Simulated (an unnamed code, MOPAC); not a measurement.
Molecule: isobutene, C4H8 (charge 0, singlet). SMILES: C=C(C)C
Structure (B3LYP-D3(BJ)/def2-TZVP (unnamed code) minimum search):
```
C
C 1 1.3301
H 2 1.0831 1 121.53
H 2 1.0831 3 116.94 1 -180.00
C 1 1.5018 2 122.22 3 0.00
H 5 1.0896 1 111.83 2 0.00
H 5 1.0944 6 108.38 1 122.37
H 5 1.0944 6 108.38 7 115.25
C 1 1.5018 2 122.22 3 -180.00
H 9 1.0896 1 111.83 2 0.00
H 9 1.0944 10 108.38 1 122.37
H 9 1.0944 10 108.38 11 115.25
```

Wanted: vertical ionisation energy to the doublet, in eV. Terms: open shells spin-unrestricted; spin-orbit terms left out; each state is the SCF solution reached for its charge and spin; non-relativistic; six Cartesian d functions in 6-31G* and its kin unless marked 5d; no dispersion term unless named; PM7 with its own dispersion and hydrogen-bond terms. Ab initio and DFT rows: single points at B3LYP-D3(BJ) geometries (unnamed code). Semi-empirical rows: differences of heats of formation at the shared geometry for vertical values.

```
species            coefficient  E at B3LYP/6-31G* (unnamed code), Eh  E at wB97M-V/def2-TZVPD (unnamed code), Eh  heat of formation at PM7 (MOPAC), kcal/mol
-----------------  -----------  ------------------------------  ------------------------------------  ------------------------------------------
charge 1, doublet           +1                      -156.89302                            -156.84403                                      211.16
charge 0, singlet           -1                      -157.22705                            -157.18507                                       -5.10
```

 1 Eh = 27.2114 eV and 1 eV = 23.0605 kcal/mol.

Q: Work the quantity out at each level.

A: 
- B3LYP/6-31G*: the sum of coefficient times E is 0.33403 Eh, or 9.089 eV. Result: 9.09 eV.
- wB97M-V/def2-TZVPD: the sum of coefficient times E is 0.34104 Eh, or 9.280 eV. Result: 9.28 eV.
- PM7: the sum of coefficient times heat of formation is 216.26 kcal/mol, or 9.38 eV.
